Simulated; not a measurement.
Input file:

```yaml
crystal:
  periodic: [false, false, false]
  atoms:
    - {symbol: Br, position_ang: [0.000000, -0.024617, 0.000000]}
    - {symbol: H, position_ang: [0.000000, 0.975758, -1.045847]}
    - {symbol: H, position_ang: [0.000000, 0.975758, 1.045847]}
basis:
  gaussian: {orbitals: def2-mTZVP}
total_charge: 1
magnetization: {spin_polarized: false, initial_magnetization: 2}
correlation: {active_space: {ras: {orbitals: [3, 2, 23], electrons: 28, max_holes: 2, max_particles: 2}, fixed_orbitals: true}}
output: {forces: true}
```

```sh
$ dft run in.yaml --threads 1 --pin off --events-out ev --progress --plain --max-ram 2393MiB
```

(1) What does the program do with this input?

Results:

(1) Stopped by an error. The settings were drawn as a stress test.
```
393 factors; integrals over basis functions are off by at most 4.0e-4 eV
mean field evaluation 1: about -70013.7411 eV, gradient 9.0e0 eV
mean field evaluation 2: about -70013.7802 eV, gradient 9.1e0 eV
mean field evaluation 4: about -70014.0941 eV, gradient 8.5e-1 eV
mean field evaluation 8: about -70014.1002 eV, gradient 9.3e-4 eV
mean field evaluation 16: about -70014.0970 eV, gradient 3.7e-1 eV
mean field -70014.10024589 eV, -2572.9707267748 hartree, gradient 4.8e-6 eV, S^2 2.000000; 2 other end points of the search recorded, 0 dependent functions left out
reference -70014.10024589 eV, -2572.9707267748 hartree; 19, 17 occupied and 23, 25 virtual orbitals, 393 factors
Error: 1 states are sought, and the space of determinants holds 0 states of this symmetry and spin
```

The run behind this (3 atoms in its input) lasted 0.39 s of wall time on one thread of Arm Neoverse V2. The host was shared with other jobs. The program was a development build.
